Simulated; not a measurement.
Rock-salt ScN, treated with revPBE (PAW).

Numerical settings: plane-wave cutoff 520 eV, 14×14×14 k mesh, Fermi–Dirac smearing 0.01 eV, scalar-relativistic PAW data made under PBE.

Cell (relaxed at this level):

```cif
data_N4Sc4
_chemical_formula_sum 'Sc4 N4'
_space_group_name_H-M_alt 'Fm-3m'
_space_group_IT_number 225
_space_group_name_Hall '-F 4 2 3'
_cell_length_a 4.53585
_cell_length_b 4.53585
_cell_length_c 4.53585
_cell_angle_alpha 90.000
_cell_angle_beta 90.000
_cell_angle_gamma 90.000
loop_
_atom_site_label
_atom_site_type_symbol
_atom_site_symmetry_multiplicity
_atom_site_Wyckoff_symbol
_atom_site_fract_x
_atom_site_fract_y
_atom_site_fract_z
_atom_site_occupancy
Sc1 Sc 4 a 0.00000 0.00000 0.00000 1
N1 N 4 b 0.50000 0.50000 0.50000 1
```
(The calculation used a cell of 2 atoms; values per cell refer to that cell.)

Estimate the pressure derivative B′ of the bulk modulus, smallest direct gap on the k points sampled and bulk modulus B0 that the calculation returns.


- pressure derivative B′ of the bulk modulus: 4.1
- smallest direct gap on the k points sampled: 0.98 eV
- bulk modulus B0: 189 GPa

It cost about 13 core-seconds (a rough figure) of CPU time.
